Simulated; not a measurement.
Input file for the program: R-wB97M-V/def2-TZVPPD on H2S (SMILES S). Files ending in .json are basis or fitting sets from the Basis Set Exchange.

Input:
```yaml
crystal:
  periodic: [false, false, false]
  atoms:
    - {symbol: S, position_ang: [0.45933343, -0.12802745, -0.02943254]}
    - {symbol: H, position_ang: [0.27056481, 0.59534090, 1.08954442]}
    - {symbol: H, position_ang: [-0.85836715, -0.21638356, -0.26958854]}
basis:
  gaussian:
    orbitals: def2-TZVPPD.json
hamiltonian:
  xc: {name: wB97M-V}
scf: {lower_state_search: off}
```

Output:

```
WARN dft: RAYON_NUM_THREADS=1 ignored (pool sized by the plan → 1); use --threads N
Functional definition: wB97M-V
these checks for a lower state are left out or cut short: stability, starts, cluster_reference, orbital_swaps, neighbouring_geometries, increment
integrals: 0.02 GiB planned
436 factors; their error is unknown
integrals: 0.05 GiB planned
112 factors; integrals over basis functions are off by at most 7.7e-5 eV
mean field: 0.23 GiB planned
mean field evaluation 1: about -10867.1475 eV, gradient 1.0e1 eV
mean field evaluation 2: about -10867.4385 eV, gradient 6.9e0 eV
mean field evaluation 4: about -10867.5305 eV, gradient 2.0e-1 eV
mean field evaluation 8: about -10867.5434 eV, gradient 1.1e-2 eV
mean field evaluation 16: about -10867.5434 eV, gradient 7.1e-6 eV
mean field -10867.54340835 eV, -399.3748539714 hartree, gradient 7.1e-6 eV, S^2 0.000000; 0 other end points of the search recorded, 0 dependent functions left out
reference -10867.54346748 eV, -399.3748561445 hartree; 9, 9 occupied and 76, 76 virtual orbitals, 436 factors
Total energy: -10867.54346748 eV, -399.3748561445 hartree
Checks for a lower state left out: stability, starts, cluster_reference, orbital_swaps, neighbouring_geometries, increment
```

Self-consistency was reached.

Cost: roughly 1.3 core-seconds.
